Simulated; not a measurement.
Debugging a single point in a Gaussian basis of C3H5NO, SMILES N=CCC=O (the Python package of the program (0.2.0)).

`run_energy.py`:
```python
"""Single point of C3H5NO in a Gaussian basis."""

import dft
import numpy as np

c3h5no = (
    dft.Crystal.molecule()
    .atom("N", (1.972, 0.6156, -0.3104))
    .atom("C", (1.0411, 0.0814, 0.407))
    .atom("C", (-0.203, -0.5259, -0.1631))
    .atom("C", (-1.4269, 0.2604, 0.2013))
    .atom("O", (-2.3342, 0.4952, -0.5912))
    .atom("H", (1.7533, 0.5692, -1.3131))
    .atom("H", (1.1525, 0.0727, 1.5045))
    .atom("H", (-0.3111, -1.5304, 0.2569))
    .atom("H", (-0.1292, -0.5981, -1.2519))
    .atom("H", (-1.5145, 0.5599, 1.2599))
)

job = (
    c3h5no.calculation()
    .basis(gaussian="cc-pVDZ")
    .functional("pbe0", dispersion="d3bj")
    .hubbard("N", "p", u_eff=4.0)
    .forces()
)
done = job.run()
report = done.report

print("reference energy %16.6f eV" % report["reference_energy_ev"])
print("total energy     %16.6f eV" % report["free_energy_ev"])
print("occupied orbitals outside the frozen core (up, down):", report["n_occupied"], " frozen:", report["n_frozen"], " virtual:", report["n_virtual"])

state = report["mean_field"]["state"]
print(f"mean field: {state['energy']['hartree']:.7f} Ha, <S^2> = {abs(state['spin_squared']):.4f}, stability: {state.get('stability', {}).get('kind')}")

symbols = [site.symbol for site in c3h5no.cartesian_sites]
print("forces (eV/A)")
for symbol, f in zip(symbols, report["forces_ev_ang"]):
    print(f"  {symbol:2s} {f[0]:9.4f} {f[1]:9.4f} {f[2]:9.4f}")

charges = report["charge_distribution"]
dipole = np.array(charges["dipole_moment_e_ang"]) * 4.803205
print("dipole (D): {:.3f} {:.3f} {:.3f}, length {:.3f}".format(*dipole, np.linalg.norm(dipole)))
print("atom  Mulliken   Lowdin")
for symbol, m, l in zip(symbols, charges["mulliken_charges_e"], charges["lowdin_charges_e"]):
    print(f"{symbol:4s} {m:9.3f} {l:8.3f}")
```

```console
$ python run_energy.py
Traceback (most recent call last):
  File "run_energy.py", line 27, in <module>
    done = job.run()
  ...
dft.RefusalError: invalid value for `basis.gaussian`: such a run doesn't read hamiltonian.hubbard; remove what it names
```
(Library frames cut from the traceback.)

Find the fault and give the corrected script.

The fault: a Hubbard U isn't read in a Gaussian basis. The change:

```diff
--- before
+++ after
@@ -23,3 +23,2 @@
     .functional("pbe0", dispersion="d3bj")
-    .hubbard("N", "p", u_eff=4.0)
     .forces()
```

The mended script runs so:

`python run_energy.py` gives:
```text
reference energy     -6720.978474 eV
total energy         -6721.135290 eV
occupied orbitals outside the frozen core (up, down): [19, 19]  frozen: 0  virtual: [76, 76]
mean field: -246.9914033 Ha, <S^2> = 0.0000, stability: minimum
forces (eV/A)
  N    -0.5961   -0.3922    1.4619
  C     1.1731    0.6732   -1.5458
  C     0.1676    0.3514    0.1389
  C    -1.7948   -0.1920   -1.5097
  O     1.4074   -0.1641    1.1557
  H    -0.2253   -0.1390    0.0295
  H     0.1162    0.0852   -0.0824
  H    -0.1974   -0.3847    0.1423
  H    -0.0972   -0.0760   -0.1840
  H     0.0467    0.2381    0.3935
dipole (D): 0.211 -1.675 0.982, length 1.953
atom  Mulliken   Lowdin
N       -0.166    0.158
C       -0.027   -0.144
C       -0.054   -0.070
C        0.156   -0.166
O       -0.216    0.166
H        0.095   -0.022
H        0.053    0.015
H        0.085    0.046
H        0.055    0.027
H        0.019   -0.009
```

What to keep in mind:
- Total energies depend on the basis set; only differences at equal settings carry meaning.
- The geometry is a force-field or estimated start, not a minimum of this method, and the basis set is short of its limit.
- The Löwdin charges here are taken after orthogonalising the functions within each atom; they differ from plain Löwdin charges, and their signs can be unphysical.
- Total less reference energy is the dispersion correction.
- It ran for 4.6 s on 1 thread of Arm Neoverse V1 (shared host), peak memory 0.21 GiB.
